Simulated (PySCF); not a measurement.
Vertical excitation energies

Compound: 1,3,5-hexatriyne, C6H2.
SMILES with atom numbers: `[CH:1]#[C:2][C:3]#[C:4][C:5]#[CH:6]` (hydrogens: H7 on C1; H8 on C6)

Theory: TDDFT PBE0/def2-SVPD, vertical, gas phase, core orbitals frozen in the response (PySCF). Isolated species at its GFN2-xTB geometry, gas phase.

Task: Predict the UV-vis stick spectrum at this level.

Result: 

```json
{"state": "S1", "E (eV)": "3.78", "E (hartree)": "0.1390", "f": "0.0000", "symmetry": "–", "main configurations (H = HOMO, L = LUMO)": "H-1/H→L/L+1 (≥83%)"}
{"state": "S2", "E (eV)": "3.95", "E (hartree)": "0.1453", "f": "0.0000", "symmetry": "–", "main configurations (H = HOMO, L = LUMO)": "H-1/H→L/L+1 (≥78%)"}
{"state": "S3", "E (eV)": "3.95", "E (hartree)": "0.1453", "f": "0.0000", "symmetry": "–", "main configurations (H = HOMO, L = LUMO)": "H-1/H→L/L+1 (≥78%)"}
{"state": "S4", "E (eV)": "5.89", "E (hartree)": "0.2165", "f": "0.0000", "symmetry": "–", "main configurations (H = HOMO, L = LUMO)": "H-3/H-2→L/L+1 (≥79%)"}
{"state": "S5", "E (eV)": "6.12", "E (hartree)": "0.2251", "f": "0.0000", "symmetry": "–", "main configurations (H = HOMO, L = LUMO)": "H-3/H-2→L/L+1 (≥75%)"}
{"state": "S6", "E (eV)": "6.12", "E (hartree)": "0.2251", "f": "0.0000", "symmetry": "–", "main configurations (H = HOMO, L = LUMO)": "H-3/H-2→L/L+1 (≥75%)"}
{"state": "S7", "E (eV)": "6.74", "E (hartree)": "0.2477", "f": "2.982", "symmetry": "Σu+", "main configurations (H = HOMO, L = LUMO)": "H-1/H→L/L+1 (≥80%)"}
```

Triplets, Tamm–Dancoff:

| state | E (eV) | λ (nm) | main configurations (H = HOMO, L = LUMO) |
| --- | --- | --- | --- |
| T1 | 2.98 | 416.0 | H-1/H→L/L+1 (≥80%) |
| T2 | 3.33 | 372.4 | H-1/H→L/L+1 (≥80%) |
| T3 | 3.33 | 372.4 | H-1/H→L/L+1 (≥80%) |

The lowest singlet comes at 328 nm (365 kJ/mol) in the ultraviolet; it is dark (f under 0.0005); its leading configuration is HOMO-1/HOMO→LUMO/LUMO+1 (≥83%). The most intense listed level is S7 at 6.74 eV (184 nm, f = 2.982), 2.96 eV above S1. It is the last of those listed, so stronger ones may follow. S2/S3 and S5/S6 lie within about 0.01 eV of each other in each set; the point group D∞h has degenerate representations, and within a degenerate level the listed configurations can mix freely. Löwdin shares by element: HOMO (one of a set within 0.03 eV) carbon 71% or more (atoms not listed hold the other 29%); LUMO (one of a set within 0.03 eV) carbon 67% or more (atoms not listed hold the other 33%). Of the 7 states listed, 1 reaches f = 0.01 and 6 stay under 0.0005. The listed states span 2.96 eV, and the widest gap between neighbours is 1.94 eV (S3 to S4). Weighted by f, the mean energy of these states is 6.74 eV. Symmetry labels in D∞h follow from the direction of the transition dipole and are given only for states with f of 0.002 or more. Orbitals of the list HOMO-3 to LUMO+2 that lie within 0.01 eV of each other are written together with a slash and their weights summed (≥ marks a lower bound); for degenerate orbitals outside that list single weights are arbitrary. The window holds the lowest 8 singlets. The highest level found (7.10 eV, f 0.0067 so far) is left out, since the window may have cut off a degenerate partner.

Cost: the TDDFT PBE0/def2-SVPD run behind this (8 atoms in its input) took 9.2 s of wall time on one thread (processor not recorded).
